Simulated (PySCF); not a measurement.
# Cl5⁺: the SCF solver's settings, part 2 of 2

PySCF 2.14.0; each run moves one setting of the base script, with the edits that it forces. Earlier steps stand in the parts before.

**6. Cycle limit 200**

Run 4 changes cycle limit: 50 → 200.

Input file input.py:

```python
from pyscf import gto, dft

mol = gto.M(
    atom='Cl 0 0 0.3612; Cl 2.1669 0 -0.0903; Cl 0 2.1669 -0.0903; Cl -2.1669 0 -0.0903; Cl 0 -2.1669 -0.0903',
    basis='sto-3g',
    charge=1,
    spin=0,
    verbose=3,
)
mf = dft.UKS(mol, xc='b3lyp5')
mf = mf.density_fit(auxbasis='def2-universal-jkfit')
mf.max_cycle = 200
mf.kernel()
mf.analyze()
print('orbital energies (hartree):', [e[max(0, n-3):n+3].round(4) for e, n in zip(mf.mo_energy, mol.nelec)])
```

On the command line:

```console
> OMP_NUM_THREADS=1 python input.py
```

Standard output:

```text
converged SCF energy = -2274.98342751617  <S^2> = 1.6255797e-10  2S+1 = 1
**** MO energy ****
                             alpha | beta                alpha | beta
MO #1   energy= -101.047717812881  | -101.047717852715  occ= 1 | 1
MO #2   energy= -100.775319450885  | -100.775319442287  occ= 1 | 1
MO #3   energy= -100.775318868916  | -100.775318860318  occ= 1 | 1
MO #4   energy= -100.775318085424  | -100.775318076827  occ= 1 | 1
MO #5   energy= -100.775310560338  | -100.775310551741  occ= 1 | 1
MO #6   energy= -9.81414700424395  | -9.81414705335856  occ= 1 | 1
MO #7   energy= -9.56429982950408  | -9.56429981838143  occ= 1 | 1
MO #8   energy= -9.56421431957033  | -9.56421430847156  occ= 1 | 1
MO #9   energy= -9.56421309429441  | -9.56421308319612  occ= 1 | 1
MO #10  energy= -9.56374824577098  | -9.56374823467588  occ= 1 | 1
MO #11  energy= -7.58876555553746  | -7.58876562200701  occ= 1 | 1
MO #12  energy= -7.58876555550017  | -7.58876562197036  occ= 1 | 1
MO #13  energy= -7.5771397073409   | -7.57713979739358  occ= 1 | 1
MO #14  energy= -7.34847459908769  | -7.34847452824269  occ= 1 | 1
MO #15  energy= -7.3484733425109   | -7.34847327166811  occ= 1 | 1
MO #16  energy= -7.34836121264404  | -7.34836114202605  occ= 1 | 1
MO #17  energy= -7.34820820927069  | -7.34820813847714  occ= 1 | 1
MO #18  energy= -7.32789301173047  | -7.32789303710519  occ= 1 | 1
MO #19  energy= -7.32778154832652  | -7.32778157361929  occ= 1 | 1
MO #20  energy= -7.32778035076002  | -7.32778037605     occ= 1 | 1
MO #21  energy= -7.32770619782447  | -7.32770622341871  occ= 1 | 1
MO #22  energy= -7.32760900574526  | -7.3276090017151   occ= 1 | 1
MO #23  energy= -7.32711154403231  | -7.32711154034838  occ= 1 | 1
MO #24  energy= -7.32711035186433  | -7.32711034817832  occ= 1 | 1
MO #25  energy= -7.32657597408994  | -7.32657597007229  occ= 1 | 1
MO #26  energy= -1.23517496952716  | -1.23517524383403  occ= 1 | 1
MO #27  energy= -1.0308619308147   | -1.03086188053624  occ= 1 | 1
MO #28  energy= -1.03086134401162  | -1.03086129373654  occ= 1 | 1
MO #29  energy= -0.98173478218745  | -0.981734687849409 occ= 1 | 1
MO #30  energy= -0.951825007480945 | -0.951825005168726 occ= 1 | 1
MO #31  energy= -0.747449788084453 | -0.747449825837583 occ= 1 | 1
MO #32  energy= -0.747449398203792 | -0.747449435961547 occ= 1 | 1
MO #33  energy= -0.709530734929933 | -0.709531140344706 occ= 1 | 1
MO #34  energy= -0.55573300350055  | -0.555732980176636 occ= 1 | 1
MO #35  energy= -0.523920855166131 | -0.523921006268488 occ= 1 | 1
MO #36  energy= -0.523920486684866 | -0.523920637772614 occ= 1 | 1
MO #37  energy= -0.523726133996153 | -0.523725600847121 occ= 1 | 1
MO #38  energy= -0.510202219320063 | -0.510202253464283 occ= 1 | 1
MO #39  energy= -0.510201894102096 | -0.510201928240613 occ= 1 | 1
MO #40  energy= -0.509749377762875 | -0.509749547115122 occ= 1 | 1
MO #41  energy= -0.508682094009808 | -0.508682166218462 occ= 1 | 1
MO #42  energy= -0.486413728981094 | -0.48641369962046  occ= 1 | 1
MO #43  energy= -0.445962285542745 | -0.445962051176408 occ= 0 | 0
MO #44  energy= -0.357962465545873 | -0.357962235556299 occ= 0 | 0
MO #45  energy= -0.357961941248234 | -0.357961711270723 occ= 0 | 0

To work with the spin densities directly, `use mulliken_meta_spin()` only printing them here.

 ** Mulliken spin pop alpha/beta on meta-lowdin orthogonal AOs **
 ** Mulliken Spin Density (per atom)  **
spin density of  0 Cl =     -0.00000
spin density of  1 Cl =      0.00000
spin density of  2 Cl =      0.00000
spin density of  3 Cl =      0.00000
spin density of  4 Cl =      0.00000
 ** Mulliken pop alpha/beta on meta-lowdin orthogonal AOs **
 ** Mulliken atomic charges   ( Nelec_alpha | Nelec_beta ) **
charge of  0Cl =      0.47326  (     8.26337      8.26337 )
charge of  1Cl =      0.13169  (     8.43416      8.43416 )
charge of  2Cl =      0.13168  (     8.43416      8.43416 )
charge of  3Cl =      0.13169  (     8.43416      8.43416 )
charge of  4Cl =      0.13168  (     8.43416      8.43416 )

WARN: System has nonzero charge 1; the dipole moment is origin-dependent.
Location of origin: [0. 0. 0.]

Dipole moment(X, Y, Z, Debye): -0.00001, -0.00000,  0.22570
orbital energies (hartree): [array([-0.5097, -0.5087, -0.4864, -0.446 , -0.358 , -0.358 ]), array([-0.5097, -0.5087, -0.4864, -0.446 , -0.358 , -0.358 ])]
```

It took 12 s on 1 thread of Arm Neoverse N1, shared host.

This run: E(SCF) = -2274.983428 Eh (no change).

**7. Damping 0.5**

Run 5 changes damping: none → 0.5.

Input file input.py:

```python
from pyscf import gto, dft

mol = gto.M(
    atom='Cl 0 0 0.3612; Cl 2.1669 0 -0.0903; Cl 0 2.1669 -0.0903; Cl -2.1669 0 -0.0903; Cl 0 -2.1669 -0.0903',
    basis='sto-3g',
    charge=1,
    spin=0,
    verbose=3,
)
mf = dft.UKS(mol, xc='b3lyp5')
mf = mf.density_fit(auxbasis='def2-universal-jkfit')
mf.damp = 0.5
mf.diis_start_cycle = 8
mf.kernel()
mf.analyze()
print('orbital energies (hartree):', [e[max(0, n-3):n+3].round(4) for e, n in zip(mf.mo_energy, mol.nelec)])
```

On the command line:

```console
> OMP_NUM_THREADS=1 python input.py
```

Standard output:

```text
converged SCF energy = -2274.98342751621  <S^2> = 1.1517443e-08  2S+1 = 1
**** MO energy ****
                             alpha | beta                alpha | beta
MO #1   energy= -101.047715129304  | -101.047715188956  occ= 1 | 1
MO #2   energy= -100.775319025015  | -100.775319003384  occ= 1 | 1
MO #3   energy= -100.775318971369  | -100.775318949738  occ= 1 | 1
MO #4   energy= -100.775318830219  | -100.775318808588  occ= 1 | 1
MO #5   energy= -100.775310774754  | -100.775310753121  occ= 1 | 1
MO #6   energy= -9.81414461696854  | -9.81414468243816  occ= 1 | 1
MO #7   energy= -9.56429995151312  | -9.56429992266111  occ= 1 | 1
MO #8   energy= -9.56421391715451  | -9.56421388844297  occ= 1 | 1
MO #9   energy= -9.56421374201746  | -9.5642137133063   occ= 1 | 1
MO #10  energy= -9.5637483689799   | -9.56374834015733  occ= 1 | 1
MO #11  energy= -7.58876312316068  | -7.58876322482176  occ= 1 | 1
MO #12  energy= -7.58876312315545  | -7.58876322481643  occ= 1 | 1
MO #13  energy= -7.57713726814772  | -7.57713752078498  occ= 1 | 1
MO #14  energy= -7.34847422525361  | -7.34847399005011  occ= 1 | 1
MO #15  energy= -7.34847404563808  | -7.34847381043539  occ= 1 | 1
MO #16  energy= -7.34836137275672  | -7.34836114357853  occ= 1 | 1
MO #17  energy= -7.34820837622302  | -7.34820814215623  occ= 1 | 1
MO #18  energy= -7.3278931143408   | -7.32789323416237  occ= 1 | 1
MO #19  energy= -7.32778113802367  | -7.32778126141703  occ= 1 | 1
MO #20  energy= -7.32778096684486  | -7.32778109023665  occ= 1 | 1
MO #21  energy= -7.32770630252415  | -7.32770642734388  occ= 1 | 1
MO #22  energy= -7.3276091248483   | -7.32760911117263  occ= 1 | 1
MO #23  energy= -7.32711115202265  | -7.32711114092157  occ= 1 | 1
MO #24  energy= -7.32711098161667  | -7.3271109705137   occ= 1 | 1
MO #25  energy= -7.32657609390039  | -7.32657608026188  occ= 1 | 1
MO #26  energy= -1.23517373352804  | -1.23517417709281  occ= 1 | 1
MO #27  energy= -1.03086144649759  | -1.03086127696636  occ= 1 | 1
MO #28  energy= -1.03086136261993  | -1.03086119309117  occ= 1 | 1
MO #29  energy= -0.981734789328911 | -0.981734569068586 occ= 1 | 1
MO #30  energy= -0.951824805077701 | -0.951824781820061 occ= 1 | 1
MO #31  energy= -0.747449073221953 | -0.747448767033244 occ= 1 | 1
MO #32  energy= -0.747449017492402 | -0.747448711305846 occ= 1 | 1
MO #33  energy= -0.709529141052219 | -0.709530443893008 occ= 1 | 1
MO #34  energy= -0.555733013024493 | -0.555732930351115 occ= 1 | 1
MO #35  energy= -0.523920194432284 | -0.523921323323686 occ= 1 | 1
MO #36  energy= -0.523920141765689 | -0.523921270647847 occ= 1 | 1
MO #37  energy= -0.52372730892439  | -0.523724238579137 occ= 1 | 1
MO #38  energy= -0.510201768135285 | -0.51020241133398  occ= 1 | 1
MO #39  energy= -0.510201721655801 | -0.51020236484047  occ= 1 | 1
MO #40  energy= -0.50974835244891  | -0.50975063467455  occ= 1 | 1
MO #41  energy= -0.508682563076372 | -0.50868148727977  occ= 1 | 1
MO #42  energy= -0.486413766799244 | -0.486413675411526 occ= 1 | 1
MO #43  energy= -0.445961718349032 | -0.445962216176374 occ= 0 | 0
MO #44  energy= -0.357962490876087 | -0.357960820142118 occ= 0 | 0
MO #45  energy= -0.357962415933741 | -0.357960745202122 occ= 0 | 0

To work with the spin densities directly, `use mulliken_meta_spin()` only printing them here.

 ** Mulliken spin pop alpha/beta on meta-lowdin orthogonal AOs **
 ** Mulliken Spin Density (per atom)  **
spin density of  0 Cl =     -0.00002
spin density of  1 Cl =      0.00000
spin density of  2 Cl =      0.00000
spin density of  3 Cl =      0.00000
spin density of  4 Cl =      0.00000
 ** Mulliken pop alpha/beta on meta-lowdin orthogonal AOs **
 ** Mulliken atomic charges   ( Nelec_alpha | Nelec_beta ) **
charge of  0Cl =      0.47327  (     8.26336      8.26337 )
charge of  1Cl =      0.13168  (     8.43416      8.43416 )
charge of  2Cl =      0.13168  (     8.43416      8.43416 )
charge of  3Cl =      0.13168  (     8.43416      8.43416 )
charge of  4Cl =      0.13168  (     8.43416      8.43416 )

WARN: System has nonzero charge 1; the dipole moment is origin-dependent.
Location of origin: [0. 0. 0.]

Dipole moment(X, Y, Z, Debye): -0.00000,  0.00000,  0.22572
orbital energies (hartree): [array([-0.5097, -0.5087, -0.4864, -0.446 , -0.358 , -0.358 ]), array([-0.5098, -0.5087, -0.4864, -0.446 , -0.358 , -0.358 ])]
```

Wall time 15 s (1 thread of Arm Neoverse N1, shared host).

This run: E(SCF) = -2274.983428 Eh (no change).

The script also starts DIIS later, which adds to the count of cycles.

**8. All runs together**

What follows sums up all 2 parts.

```tsv
run	E(SCF) (hartree)	from base (eV)	gap (eV)
base	-2274.983428	0	1.10
smearing width 0.005 hartree	-2274.981846	+0.0430	n/a
convergence threshold 1e-13 hartree	-2274.983428	0.0000	1.10
point-group symmetry on	-2274.983428	0.0000	1.10
cycle limit 200	-2274.983428	0.0000	1.10
damping 0.5	-2274.983428	0.0000	1.10
```

Wall time on 1 thread of Arm Neoverse N1, shared host, start-up included: base 12 s; smearing width 0.005 hartree 16 s; convergence threshold 1e-13 hartree 25 s; point-group symmetry on 12 s; cycle limit 200 12 s; damping 0.5 15 s.

The SCF energy stays the same, to the digits that matter, with convergence threshold 1e-13 hartree or point-group symmetry on or cycle limit 200 or damping 0.5.
